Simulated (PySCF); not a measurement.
**Dipole moment and polarisability of methoxyacetyl chloride**

Species: methoxyacetyl chloride, C₃H₅ClO₂.
Geometry (GFN2-xTB, normal-mode sample at 1000 K, Å), atoms numbered from 1 in this order:
```xyz
11
C3H5ClO2 angstrom
C      1.7183   -0.1594   -0.4980
O      0.4500   -0.7368   -0.7096
C     -0.4443   -0.5020    0.2022
C     -1.5720    0.6884    0.1763
O     -1.5771    1.6160   -0.5349
Cl    -2.6300    0.4754    1.4638
H      2.3344   -0.6975   -1.2253
H      1.8975   -0.3496    0.6170
H      1.5498    0.8865   -0.9336
H      0.0416   -0.2055    1.1710
H     -1.0587   -1.3377    0.1725
```

Level: B3LYP/def2-SVPD (PySCF), static field, nuclei fixed, core orbitals frozen in the response. The polarisability tensor in these axes (au):

```
x    70.71  -4.78 -12.45
y    -4.78  53.89  -3.33
z   -12.45  -3.33  59.73
```

Q: Diagonalise the tensor; give its mean and Δα, where Δα² is half the sum of the squared differences of the eigenvalues.

A: Principal values 47.17, 58.14 and 79.02 au; mean 61.44 au = 9.10 Å³ = 10.13 × 10⁻⁴⁰ C²·m²/J; Δα = 28.03 au (46 % of the mean).

Q: What is the dipole moment, and where does it point?

A: (2.02, -1.39, 1.07) D, 2.67 D in size, pointing from the negative to the positive side. Measured along this direction, the outermost atoms are O5 at the negative end and H8 at the positive end.

Q: What molar refraction does this α imply?

A: Lorentz–Lorenz: R = (4π/3)N_A α = 2.5225 cm³/(mol·Å³) × 9.10 Å³ = 23.0 cm³/mol, in the limit of long wavelengths.

Q: Along which axes do the principal values lie, and how far do the nuclei extend along each?

A: Largest value along (0.84, -0.09, -0.53), where the nuclei span 5.72 Å; middle along (-0.28, 0.77, -0.58), 3.14 Å; least along (0.46, 0.63, 0.62), 2.26 Å. The response follows the extents in order.

Q: What would n − 1 = 2πNα be for an ideal gas of these molecules at 273.15 K and 1 atm, electronic part alone?

A: N = p/kT = 2.6868 × 10¹⁹ cm⁻³, so n − 1 = 2π × N × 9.10 × 10⁻²⁴ cm³ = 1537 × 10⁻⁶ at long wavelengths, for an ideal gas.

Q: Find the Langevin capture rate constant for NO+ (29.998 u) meeting this molecule (107.998 u), k = 2.342 × 10⁻⁹ cm³/s × √(α in Å³ / reduced mass in u).

A: The reduced mass is 23.48 u, so k = 1.46 × 10⁻⁹ cm³/s. The formula leaves out the permanent dipole, which adds to the capture rate.

Q: Orientational against electronic polarisability at 400 K (dilute gas, rigid molecules)?

A: In Gaussian units μ²/3kT = 43.13 Å³ against 9.10 Å³, a ratio of 4.74; the Debye molar polarisation (4π/3)N_A(α + μ²/3kT) is 131.8 cm³/mol, leaving out the vibrational part.

The geometry is no minimum: it is one classical normal-mode sample at 1000 K about the GFN2-xTB minimum, 1.16 eV above it at that level.

Time and hardware: the TDDFT B3LYP/def2-SVPD run behind this (11 atoms in its input) took 30 s (wall time) on one thread of Arm Neoverse N1, with a peak memory of 0.72 GiB. The host was shared, so the time is rough.
